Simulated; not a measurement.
A nudged elastic band was laid between two geometries of CH₅B (7 atoms, charge 0, multiplicity 1).

These are results of RKS B3LYP-D4/def2-SVP, not measurements.

```yaml
movable_images: 7
climbing_image: yes
spring: 5.0 eV/Å²
optimiser: quadratic models (default)
start_path: through a guess of the saddle point
force_threshold: 0.05 eV/Å
iteration_limit: 60
end_points: relaxed
```

Initial state:

```xyz
7
Properties=species:S:1:pos:R:3
B 0.255 0.008 0.354
H -0.033 -0.140 1.521
C 1.750 0.065 -0.080
H 2.079 -0.998 -0.065
H 1.943 0.445 -1.094
H 2.403 0.573 0.649
H -0.647 0.048 -0.450
```

Final state:

```xyz
7
Properties=species:S:1:pos:R:3
B -1.134 0.045 0.458
H 1.095 0.240 0.879
C 1.957 0.062 0.208
H 1.993 -0.997 -0.081
H 1.867 0.689 -0.691
H 2.872 0.330 0.755
H -0.898 -0.368 -0.693
```

(1) Which bonds break or form, and what moves?

(2) What energy profile does the band end with?

(3) What is the geometry of the highest image?

## Answers

(1) Bonds broken: B1–H2, B1–C3. Bonds formed: H2–C3. CH5B becomes BH + CH4.

(2) It converged. The highest image is number 5 of 0 to 8, 4.20 eV above the first end and 0.38 eV above the last; the last end lies 3.82 eV above the first. Neighbouring images differ by up to 2.2 eV, so the band resolves the path poorly. A vibrational analysis at the climbing image gives one clearly imaginary mode, 981i cm⁻¹: a first-order saddle point. The orbitals stay closed-shell, which can raise the energy where a bond breaks towards radicals; this wasn't checked here.

```csv
image,path coordinate (Å),energy (eV),B1–H2 (Å),B1–C3 (Å),H2–C3 (Å)
0,0.00,0.00,1.21,1.56,2.41
1,0.42,0.00,1.21,1.56,2.42
2,0.84,0.07,1.20,1.55,2.32
3,1.25,0.99,1.17,1.57,1.97
4,1.67,3.19,1.16,1.80,1.64
5,2.09,4.20,1.30,2.12,1.35
6,2.47,3.96,1.60,2.44,1.16
7,2.85,3.84,1.95,2.79,1.12
8,3.23,3.82,2.28,3.10,1.11
```

(3) 
```xyz
7
Properties=species:S:1:pos:R:3
B -0.359 0.051 0.472
H 0.786 0.303 1.031
C 1.727 0.025 0.105
H 1.832 -1.031 -0.173
H 1.747 0.685 -0.772
H 2.499 0.318 0.832
H -0.480 -0.351 -0.661
```

Run time: 100 s on 1 thread of Arm Neoverse V2 (shared host), peak memory 0.097 GiB.
